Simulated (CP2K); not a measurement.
**C3H3FO (SMILES FC1=COC1): AM1**

Aim: the vertical ionisation energy of C3H3FO at AM1, from 2 runs. Input form: an ASE script.

The calculation is run with CP2K 2026.2.

**1. The molecule**

The species is C3H3FO (8 atoms), meant as a singlet with charge 0. As SMILES, `FC1=COC1`. Geometry: relaxed at GFN2-xTB.

Bond lengths: F1–C2 1.333 Å, C2–C3 1.331 Å, C3–O4 1.389 Å, C2–C5 1.498 Å, O4–C5 1.443 Å, C3–H6 1.070 Å, C5–H7 1.089 Å, C5–H8 1.089 Å. Some angles: F1–C2–C3 137.5°, F1–C2–C5 133.1°, C3–C2–C5 89.4°, C2–C3–O4 95.1°, C3–O4–C5 89.5°, C2–C5–O4 86.0°, C2–C3–H6 141.3°, O4–C3–H6 123.6°, C2–C5–H7 117.1°, C2–C5–H8 117.1°.

**2. Energy and gradient at AM1**

calc.py reads:

```python
import numpy as np
from ase import Atoms
from ase.calculators.cp2k import CP2K

atoms = Atoms(['F', 'C', 'C', 'O', 'C', 'H', 'H', 'H'],
              positions=[(-0.144160, -0.941750, 1.866060),
                         (-0.008960, -0.233800, 0.744730),
                         (0.382250, 0.990750, 0.398160),
                         (0.184910, 0.802630, -0.963330),
                         (-0.257990, -0.545610, -0.699450),
                         (0.741550, 1.904140, 0.824240),
                         (0.394990, -1.281170, -1.167300),
                         (-1.292590, -0.695190, -1.003120)])
atoms.set_cell([18.0, 19.2, 19.0])
atoms.center()
template = """
&FORCE_EVAL
  METHOD QUICKSTEP
  &DFT
    CHARGE 0
    MULTIPLICITY 1
    &QS
      METHOD AM1
      EPS_DEFAULT 1.0E-10
      &SE
        &COULOMB
          CUTOFF [angstrom] 50
          RC_RANGE [angstrom] 0
        &END COULOMB
        &EXCHANGE
          CUTOFF [angstrom] 50
          RC_RANGE [angstrom] 0
        &END EXCHANGE
      &END SE
    &END QS
    &POISSON
      PERIODIC NONE
      POISSON_SOLVER ANALYTIC
    &END POISSON
    &SCF
      SCF_GUESS ATOMIC
      EPS_SCF 1.0E-06
      MAX_SCF 80
      &DIAGONALIZATION
        ALGORITHM STANDARD
      &END DIAGONALIZATION
      &MIXING
        METHOD DIRECT_P_MIXING
        ALPHA 0.4
      &END MIXING
    &END SCF
    &PRINT
      &MOMENTS
        PERIODIC F
        REFERENCE COM
        MAX_MOMENT 1
      &END MOMENTS
      &MO ON
        ENERGIES T
        OCCUPATION_NUMBERS T
        NDIGITS 6
        &EACH
          QS_SCF 0
        &END EACH
        ADD_LAST NUMERIC
      &END MO
      &HIRSHFELD OFF
      &END HIRSHFELD
    &END PRINT
  &END DFT
  &SUBSYS
  &END SUBSYS
&END FORCE_EVAL
"""
calc = CP2K(command="cp2k.psmp -s", label="job", inp=template, basis_set=None, basis_set_file=None, potential_file=None, pseudo_potential=None, xc=None, cutoff=None, max_scf=None, charge=None, uks=False,
            force_eval_method=None, print_level="LOW", poisson_solver=None, stress_tensor=False)
atoms.calc = calc
e = atoms.get_potential_energy()
f = atoms.get_forces()
print(f"energy = {e:.6f} eV")
print("forces (eV/angstrom):")
for s, v in zip(atoms.get_chemical_symbols(), f):
    print(f"{s:2s} {v[0]:10.5f} {v[1]:10.5f} {v[2]:10.5f}")
```

Started as:

```sh
$ OMP_NUM_THREADS=1 python calc.py
```

Log:

```text
energy = -1228.247284 eV
forces (eV/angstrom):
F     0.01795    0.17270   -0.39741
C    -0.68727   -2.77113    2.80072
C     0.95541    2.44283    1.05398
O     0.37924    1.79835   -2.47346
C    -0.55434   -1.54927   -0.38177
H     0.15220    0.44755   -0.01441
H     0.61168   -0.52478   -0.36241
H    -0.87487   -0.01625   -0.22523
```

job.out:

```text
CP2K| version string:                                       CP2K version 2026.2
 CP2K| Input file name                                                   job.inp

[... 19 lines left out ...]
 *** WARNING in qs_kind_types.F:2264 :: Information provided in the input ***
[... 5 lines left out ...]
 *** WARNING in qs_kind_types.F:2264 :: Information provided in the input ***
[... 74 lines left out ...]
  *** SCF run converged in    17 steps ***
[... 9 lines left out ...]
  Heat of formation [kcal/mol]:                               -18.65840773116255
[... 13 lines left out ...]
 SE_DIPOLE| Moment [a.u.]           0.02420364       0.04087095       0.10217257
[... 1 line left out ...]
 SE_DIPOLE| Derivative [a.u.]       0.00000000       0.00000000       0.00000000
[... 27 lines left out ...]
 -------------------------------------------------------------------------------
```

It took 1.4 s on 1 thread of Intel Xeon Platinum 8488C (Sapphire Rapids), shared host; peak memory 0.18 GiB.

**3. The doublet cation at the same level**

calc.py reads:

```python
import numpy as np
from ase import Atoms
from ase.calculators.cp2k import CP2K

atoms = Atoms(['F', 'C', 'C', 'O', 'C', 'H', 'H', 'H'],
              positions=[(-0.144160, -0.941750, 1.866060),
                         (-0.008960, -0.233800, 0.744730),
                         (0.382250, 0.990750, 0.398160),
                         (0.184910, 0.802630, -0.963330),
                         (-0.257990, -0.545610, -0.699450),
                         (0.741550, 1.904140, 0.824240),
                         (0.394990, -1.281170, -1.167300),
                         (-1.292590, -0.695190, -1.003120)])
atoms.set_cell([18.0, 19.2, 19.0])
atoms.center()
cp2k_input = """
&FORCE_EVAL
 METHOD Quickstep
 &DFT
  CHARGE 1
  MULTIPLICITY 2
  UNRESTRICTED_KOHN_SHAM T
  &QS
   METHOD AM1
   EPS_DEFAULT 1.0E-10
   &SE
    &COULOMB
     CUTOFF [angstrom] 50
     RC_RANGE [angstrom] 0
    &END COULOMB
    &EXCHANGE
     CUTOFF [angstrom] 50
     RC_RANGE [angstrom] 0
    &END EXCHANGE
   &END SE
  &END QS
  ! no periodic images
  &POISSON
   PERIODIC NONE
   POISSON_SOLVER ANALYTIC
  &END POISSON
  ! SCF settings
  &SCF
   SCF_GUESS ATOMIC
   EPS_SCF 1.0E-06
   MAX_SCF 80
   ADDED_MOS 8
   &DIAGONALIZATION
    ALGORITHM STANDARD
   &END DIAGONALIZATION
   &MIXING
    METHOD DIRECT_P_MIXING
    ALPHA 0.4
   &END MIXING
  &END SCF
  &PRINT
   &MOMENTS
    PERIODIC F
    REFERENCE COM
    MAX_MOMENT 1
   &END MOMENTS
   &MO ON
    ENERGIES T
    OCCUPATION_NUMBERS T
    NDIGITS 6
    &EACH
     QS_SCF 0
    &END EACH
    ADD_LAST NUMERIC
   &END MO
   &HIRSHFELD OFF
   &END HIRSHFELD
  &END PRINT
 &END DFT
 &SUBSYS
 &END SUBSYS
&END FORCE_EVAL
"""
cp2k = CP2K(command="cp2k.psmp -s", label="run", inp=cp2k_input, basis_set=None, basis_set_file=None, potential_file=None, pseudo_potential=None, xc=None, cutoff=None, max_scf=None, charge=None, uks=False,
            force_eval_method=None, print_level="LOW", poisson_solver=None, stress_tensor=False)
atoms.calc = cp2k
e = atoms.get_potential_energy()
f = atoms.get_forces()
print(f"energy = {e:.6f} eV")
print("forces (eV/angstrom):")
for s, v in zip(atoms.get_chemical_symbols(), f):
    print(f"{s:2s} {v[0]:10.5f} {v[1]:10.5f} {v[2]:10.5f}")
```

Started as:

```sh
$ OMP_NUM_THREADS=1 python calc.py
```

Log:

```text
energy = -1218.887885 eV
forces (eV/angstrom):
F     0.26916    1.41537   -2.23379
C    -2.23394   -8.04873    5.71244
C     1.83277    6.18778   -3.28820
O     0.99121    2.57787    1.03103
C    -0.81244   -2.23113   -0.59027
H     0.38299    1.03303    0.26662
H     0.75030   -0.79841   -0.53910
H    -1.18005   -0.13579   -0.35873
```

run.out:

```text
CP2K| version string:                                       CP2K version 2026.2
 CP2K| Input file name                                                   run.inp

[... 19 lines left out ...]
 *** WARNING in qs_kind_types.F:2264 :: Information provided in the input ***
[... 5 lines left out ...]
 *** WARNING in qs_kind_types.F:2264 :: Information provided in the input ***
[... 87 lines left out ...]
  *** SCF run converged in    21 steps ***
[... 9 lines left out ...]
  Heat of formation [kcal/mol]:                               197.17447898418041
[... 26 lines left out ...]
 SE_DIPOLE| Moment [a.u.]          -0.10216672      -0.32973757       0.12383856
[... 1 line left out ...]
 SE_DIPOLE| Derivative [a.u.]       0.00000000       0.00000000       0.00000000
[... 27 lines left out ...]
 -------------------------------------------------------------------------------
```

It took 1.4 s on 1 thread of Intel Xeon Platinum 8488C (Sapphire Rapids), shared host; peak memory 0.18 GiB.

**4. What came out**

At AM1:

```
                                          quantity           value
                      singlet C3H3FO: total energy    -45.13726 Eh
                     singlet C3H3FO: dipole moment          0.29 D
                       singlet C3H3FO: HOMO energy        -9.67 eV
                 singlet C3H3FO: heat of formation  -18.7 kcal/mol
                      doublet cation: total energy    -44.79331 Eh
doublet cation: HOMO energy (highest over α and β)       -17.42 eV
 doublet cation: LUMO energy (lowest over α and β)        -9.06 eV
                 doublet cation: heat of formation  197.2 kcal/mol
vertical ionisation energy (to the doublet cation)        9.359 eV
```

The vertical ionisation energy comes to 9.36 eV (903 kJ/mol).
